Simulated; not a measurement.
in.yaml

```yaml
crystal:
  periodic: [false, false, false]
  atoms:
    - {symbol: P, position_ang: [0.000000, 0.000000, 0.000000]}
    - {symbol: H, position_ang: [0.000000, 0.000000, 1.779000]}
basis:
  gaussian: {orbitals: "6-31++G**"}
total_charge: 1
magnetization: {spin_polarized: true, initial_magnetization: 1}
hamiltonian: {xc: {name: PBE0}}
correlation: {method: ccsdt_q_b, electrons: outside_noble_gas}
scf: {omitted_lower_state_checks: [cluster_reference]}
```

```sh
$ dft run in.yaml --threads 1 --pin off --events-out ev --progress --plain --max-ram 2393MiB
```

The program prints:

```
these checks for a lower state are left out or cut short: cluster_reference
425 factors; integrals over basis functions are off by at most 2.0e-7 eV
mean field evaluation 1: about -9287.6984 eV, gradient 5.2e0 eV
mean field evaluation 2: about -9287.6964 eV, gradient 5.2e0 eV
mean field evaluation 4: about -9287.8807 eV, gradient 5.2e-1 eV
mean field evaluation 8: about -9287.8838 eV, gradient 2.6e-2 eV
mean field evaluation 16: about -9287.7110 eV, gradient 1.3e0 eV
mean field -9287.88380611 eV, -341.3234343209 hartree, gradient 4.4e-6 eV, S^2 0.755592; 2 other end points of the search recorded, 0 dependent functions left out
5 core orbitals not correlated: weight in the atoms' cores, before any rotation towards them, 1.000 or more for the frozen orbitals, at most 0.000 for the correlated occupied ones
reference -9275.57542033 eV, -340.8711094861 hartree; 3, 2 occupied and 21, 22 virtual orbitals, 425 factors
second order -2.04794567 eV of doubles, -0.07161077 eV of singles
cycle   1  -2.54018063 eV  change   -4.2e-1 eV  update   6.2e-2
cycle   2  -2.84478653 eV  change   -3.0e-1 eV  update   3.1e-2
cycle   3  -2.85861333 eV  change   -1.4e-2 eV  update   8.5e-3
cycle   4  -2.86357761 eV  change   -5.0e-3 eV  update   4.5e-3
cycle   5  -2.86565586 eV  change   -2.1e-3 eV  update   2.7e-3
cycle   6  -2.86542797 eV  change    2.3e-4 eV  update   1.4e-3
cycle   7  -2.86675615 eV  change   -1.3e-3 eV  update   5.6e-4
cycle   8  -2.86678074 eV  change   -2.5e-5 eV  update   1.7e-4
cycle   9  -2.86667443 eV  change    1.1e-4 eV  update   7.9e-5
cycle  10  -2.86671418 eV  change   -4.0e-5 eV  update   3.6e-5
cycle  11  -2.86672797 eV  change   -1.4e-5 eV  update   1.4e-5
cycle  12  -2.86672752 eV  change    4.5e-7 eV  update   3.9e-6
cycle  13  -2.86672279 eV  change    4.7e-6 eV  update   1.6e-6
cycle  14  -2.86672213 eV  change    6.6e-7 eV  update   5.7e-7
cycle  15  -2.86672253 eV  change   -4.0e-7 eV  update   2.5e-7
cycle  16  -2.86672278 eV  change   -2.5e-7 eV  update   9.4e-8
perturbative correction -0.00171217 eV, -0.0000629212 hartree
Total energy: -9278.44385528 eV, -340.9765225263 hartree
Checks for a lower state left out: cluster_reference
```

Ran on 1 thread of Arm Neoverse V1, shared host: 2.6 s wall, 0.1 GiB peak host memory.
